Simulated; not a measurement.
Steps of a relaxation of C3H7FS, SMILES `CSC(C)F` with RKS PBE-D4/def2-SVP.

```sh
$ dft run in.yaml --threads 4 --pin off --events-out ev --progress --plain --max-ram 10444MiB
```

```yaml
crystal:
  periodic: [false, false, false]
  atoms:
    - {symbol: C, position_ang: [-1.214700, 1.334300, -0.171000]}
    - {symbol: S, position_ang: [-0.784300, 0.404000, 1.263000]}
    - {symbol: C, position_ang: [0.771900, -0.242800, 0.648200]}
    - {symbol: C, position_ang: [0.692800, -1.404400, -0.287500]}
    - {symbol: F, position_ang: [1.487700, 0.730400, -0.004500]}
    - {symbol: H, position_ang: [-0.525500, 2.175100, -0.388400]}
    - {symbol: H, position_ang: [-1.353500, 0.742600, -1.057300]}
    - {symbol: H, position_ang: [-2.184900, 1.878900, 0.012000]}
    - {symbol: H, position_ang: [1.408200, -0.534000, 1.566100]}
    - {symbol: H, position_ang: [0.098300, -1.117000, -1.175100]}
    - {symbol: H, position_ang: [0.063800, -2.238200, 0.209600]}
    - {symbol: H, position_ang: [1.617400, -1.784100, -0.581200]}
basis:
  gaussian: {orbitals: def2-SVP}
hamiltonian: {xc: pbe, dispersion: d4}
relax: {f_tol: 0.03, max_steps: 200}
```

Positions (Å) and forces (eV/Å) along the path, 8 of 8 steps:

```xyz
12
step=1 energy=-16757.6569 eV
C    -1.215    1.334   -0.171   -1.106    2.054   -0.049
S    -0.784    0.404    1.263   -0.258   -0.154    0.978
C     0.772   -0.243    0.648    1.842   -0.740    1.192
C     0.693   -1.404   -0.287   -3.939   -0.806    0.972
F     1.488    0.730   -0.004    0.434    0.908   -0.283
H    -0.525    2.175   -0.388    0.354   -0.264    0.050
H    -1.353    0.743   -1.057   -0.100   -0.703   -0.968
H    -2.185    1.879    0.012    0.302   -0.571    0.117
H     1.408   -0.534    1.566   -0.848    0.219   -0.619
H     0.098   -1.117   -1.175    0.116    0.023   -0.226
H     0.064   -2.238    0.210    0.895    0.812   -0.531
H     1.617   -1.784   -0.581    2.308   -0.778   -0.634
12
step=2 energy=-16757.9509 eV
C    -1.257    1.356   -0.188   -0.356    0.808   -0.431
S    -0.734    0.461    1.267   -0.190   -0.097    0.733
C     0.824   -0.246    0.668    0.601   -0.292    0.387
C     0.667   -1.404   -0.291   -1.156   -0.244    0.168
F     1.591    0.736    0.057    0.177    0.148   -0.073
H    -0.530    2.151   -0.462   -0.007   -0.165    0.052
H    -1.436    0.714   -1.064   -0.027   -0.216   -0.200
H    -2.222    1.865    0.051    0.239   -0.214    0.063
H     1.373   -0.577    1.600   -0.340    0.147   -0.353
H     0.114   -1.081   -1.198    0.120   -0.014   -0.019
H     0.057   -2.219    0.181    0.318    0.323   -0.129
H     1.631   -1.812   -0.587    0.623   -0.185   -0.198
12
step=3 energy=-16757.9995 eV
C    -1.270    1.323   -0.205   -0.042    0.016   -0.397
S    -0.699    0.532    1.329    0.102   -0.060   -0.142
C     0.841   -0.238    0.699    0.070   -0.001    0.020
C     0.640   -1.358   -0.313    0.149    0.234   -0.092
F     1.677    0.735    0.144   -0.088   -0.155    0.048
H    -0.501    2.036   -0.592   -0.223   -0.207    0.158
H    -1.536    0.589   -1.010    0.086    0.219    0.326
H    -2.187    1.880    0.071    0.043    0.041   -0.062
H     1.324   -0.625    1.625    0.032   -0.007   -0.029
H     0.132   -0.986   -1.228    0.056   -0.036    0.080
H     0.030   -2.164    0.126   -0.102   -0.111    0.073
H     1.625   -1.779   -0.612   -0.081    0.068    0.018
12
step=4 energy=-16758.0091 eV
C    -1.293    1.328   -0.212    0.056   -0.105   -0.166
S    -0.695    0.530    1.312    0.012   -0.009    0.076
C     0.852   -0.246    0.708   -0.072    0.087   -0.170
C     0.652   -1.355   -0.313    0.132    0.056   -0.013
F     1.700    0.719    0.163   -0.023   -0.067    0.038
H    -0.511    2.000   -0.622   -0.055   -0.027    0.039
H    -1.601    0.594   -0.990    0.017    0.073    0.100
H    -2.180    1.927    0.074    0.046   -0.002    0.014
H     1.325   -0.642    1.634   -0.014    0.008    0.037
H     0.156   -0.974   -1.228    0.002    0.002    0.018
H     0.035   -2.164    0.117   -0.034   -0.041    0.012
H     1.639   -1.772   -0.609   -0.066    0.025    0.015
12
step=5 energy=-16758.0110 eV
C    -1.303    1.313   -0.212   -0.024   -0.024   -0.022
S    -0.686    0.549    1.323    0.071   -0.055   -0.074
C     0.850   -0.240    0.708    0.065   -0.033    0.066
C     0.664   -1.341   -0.320   -0.029    0.052   -0.030
F     1.721    0.714    0.186   -0.019    0.018   -0.002
H    -0.518    1.946   -0.667    0.016   -0.012    0.010
H    -1.666    0.567   -0.949    0.011    0.000    0.019
H    -2.155    1.955    0.082    0.017    0.004    0.006
H     1.308   -0.657    1.633   -0.006    0.045    0.055
H     0.205   -0.939   -1.243   -0.031   -0.016   -0.063
H     0.012   -2.136    0.086   -0.030   -0.037   -0.003
H     1.646   -1.784   -0.592   -0.041    0.058    0.037
12
step=6 energy=-16758.0143 eV
C    -1.298    1.293   -0.216   -0.051    0.013    0.017
S    -0.684    0.545    1.328    0.025   -0.004   -0.038
C     0.853   -0.237    0.717   -0.010   -0.023    0.043
C     0.656   -1.323   -0.325    0.000   -0.006   -0.004
F     1.723    0.721    0.204    0.008    0.009   -0.001
H    -0.498    1.894   -0.690   -0.001   -0.013    0.011
H    -1.689    0.541   -0.931    0.003    0.009    0.009
H    -2.128    1.967    0.076    0.038   -0.016   -0.021
H     1.305   -0.659    1.644    0.008    0.016    0.003
H     0.195   -0.911   -1.243   -0.009   -0.008   -0.011
H     0.005   -2.125    0.073    0.005    0.007   -0.015
H     1.637   -1.761   -0.603   -0.017    0.017    0.007
12
step=7 energy=-16758.0151 eV
C    -1.301    1.282   -0.218   -0.025    0.019    0.003
S    -0.685    0.545    1.331    0.003    0.004   -0.012
C     0.853   -0.237    0.724   -0.029   -0.016    0.022
C     0.657   -1.313   -0.328    0.004   -0.009    0.001
F     1.727    0.723    0.221    0.018    0.012   -0.007
H    -0.486    1.845   -0.714   -0.030   -0.020    0.016
H    -1.728    0.528   -0.911    0.010    0.027    0.014
H    -2.102    1.991    0.073    0.037   -0.025   -0.026
H     1.300   -0.663    1.651    0.006    0.002   -0.010
H     0.197   -0.893   -1.245   -0.001   -0.002    0.007
H     0.006   -2.120    0.059    0.006    0.008   -0.007
H     1.639   -1.745   -0.608    0.000   -0.001   -0.002
12
step=8 energy=-16758.0153 eV
C    -1.303    1.280   -0.218   -0.006    0.003    0.000
S    -0.688    0.543    1.331    0.001    0.002   -0.001
C     0.851   -0.237    0.726   -0.019   -0.008    0.005
C     0.658   -1.312   -0.329    0.003   -0.003    0.002
F     1.726    0.725    0.224    0.010    0.008   -0.005
H    -0.483    1.832   -0.719   -0.012   -0.007    0.007
H    -1.740    0.530   -0.907    0.003    0.010    0.005
H    -2.092    2.001    0.071    0.012   -0.007   -0.010
H     1.299   -0.663    1.652    0.002   -0.001   -0.005
H     0.195   -0.893   -1.244    0.000    0.001    0.005
H     0.011   -2.122    0.057    0.002    0.003   -0.001
H     1.642   -1.739   -0.611    0.002   -0.002   -0.001
```

It took 9 s on 4 threads of an Arm Neoverse V2 on a shared host, with 0.15 GiB of host memory at the peak.
